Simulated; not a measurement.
Input for the program: R-CCSD(T)/cc-pVDZ on C2H7N (SMILES CCN), a point of a torsion scan.

Input:
```yaml
crystal:
  periodic: [false, false, false]
  atoms:
    - {symbol: C, position_ang: [1.04020946, 0.44392857, -0.00279289]}
    - {symbol: C, position_ang: [-0.09705212, -0.55505107, -0.17074991]}
    - {symbol: N, position_ang: [-1.37534738, 0.13593552, -0.09885262]}
    - {symbol: H, position_ang: [1.99966566, -0.04869222, -0.13659222]}
    - {symbol: H, position_ang: [0.94162083, 1.23757404, -0.73797006]}
    - {symbol: H, position_ang: [1.01202304, 0.88806866, 0.99021409]}
    - {symbol: H, position_ang: [0.00696933, -1.35453768, 0.58425780]}
    - {symbol: H, position_ang: [-0.03416065, -1.02007123, -1.15892656]}
    - {symbol: H, position_ang: [-2.14144730, -0.51923662, -0.20951458]}
    - {symbol: H, position_ang: [-1.47865444, 0.58347526, 0.80641589]}
basis:
  gaussian:
    orbitals: cc-pVDZ
magnetization: {spin_polarized: false}
correlation: {method: ccsd_t, electrons: outside_noble_gas}
scf: {lower_state_search: off}
```

Output:

```
WARN dft: RAYON_NUM_THREADS=2 ignored (pool sized by the plan → 2); use --threads N
Functional definition: HF
these checks for a lower state are left out or cut short: stability, starts, cluster_reference, orbital_swaps, neighbouring_geometries, increment
integrals: 0.06 GiB planned
698 factors; integrals over basis functions are off by at most 1.3e-3 eV
mean field: 0.12 GiB planned
mean field evaluation 1: about -3651.1103 eV, gradient 3.0e1 eV
mean field evaluation 2: about -3651.1109 eV, gradient 3.0e1 eV
mean field evaluation 4: about -3653.4261 eV, gradient 2.9e0 eV
mean field evaluation 8: about -3653.4534 eV, gradient 1.1e-4 eV
mean field -3653.45343197 eV, -134.2619372254 hartree, gradient 1.0e-6 eV, S^2 0.000000; 0 other end points of the search recorded, 0 dependent functions left out
3 core orbitals not correlated
reference -3653.45343197 eV, -134.2619372254 hartree; 10, 10 occupied and 64, 64 virtual orbitals, 698 factors
second order -12.73424974 eV of doubles, -0.00000000 eV of singles
coupled cluster: 0.20 GiB planned
cycle   1  -13.52749937 eV  change   -7.9e-1 eV  update   6.5e-2
cycle   2  -13.87249441 eV  change   -3.4e-1 eV  update   1.9e-2
cycle   3  -13.91112100 eV  change   -3.9e-2 eV  update   5.9e-3
cycle   4  -13.91234587 eV  change   -1.2e-3 eV  update   1.6e-3
cycle   5  -13.91303250 eV  change   -6.9e-4 eV  update   5.0e-4
cycle   6  -13.91307673 eV  change   -4.4e-5 eV  update   1.6e-4
cycle   7  -13.91304273 eV  change    3.4e-5 eV  update   6.5e-5
cycle   8  -13.91303985 eV  change    2.9e-6 eV  update   2.8e-5
cycle   9  -13.91303348 eV  change    6.4e-6 eV  update   8.8e-6
perturbative correction -0.35970593 eV, -0.0132189491 hartree
Total energy: -3667.72617138 eV, -134.7864507241 hartree
Checks for a lower state left out: stability, starts, cluster_reference, orbital_swaps, neighbouring_geometries, increment
```

The run converged.

Cost: roughly 2.6 core-seconds.
